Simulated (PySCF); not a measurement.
Gas-phase reaction: 3 (CH3)2SiCl2 + 2 C3H4 (propyne) = 2 H2CSiH2 + Si(CH3)4 + 3 t-C2H2Cl2

Energies from PySCF, thermal terms from the rigid-rotor harmonic-oscillator model, ideal gas at 1 bar. † marks an energy on the PBE0/def2-TZVP geometry and frequencies; other levels use their own. MP2 freezes the core. 6-31G* has spherical d functions here. All species are closed-shell singlets. B3LYP is the form with VWN-RPA correlation. H2CSiH2: computed as isolated molecules; such fragments, hydroxides, amides, oligomers or adducts are transient or little studied in the gas. MP2 isn't extrapolated to the basis-set limit.

B3LYP/6-31G* gives ΔH°(298 K) = 1106 kJ.

Q: What do M06-2X/def2-TZVP†, PBE/def2-TZVP†, MP2/def2-TZVPP† give?

A: M06-2X/def2-TZVP†: 1215 kJ; PBE/def2-TZVP†: 1095 kJ; MP2/def2-TZVPP†: 1245 kJ. For scale, ΔH°(298 K) is 1106 kJ at this level, 1213 kJ at ωB97M-V/def2-TZVP†, and runs from 871 to 1269 kJ over the 18 levels computed († marks an energy on the PBE0/def2-TZVP geometry).
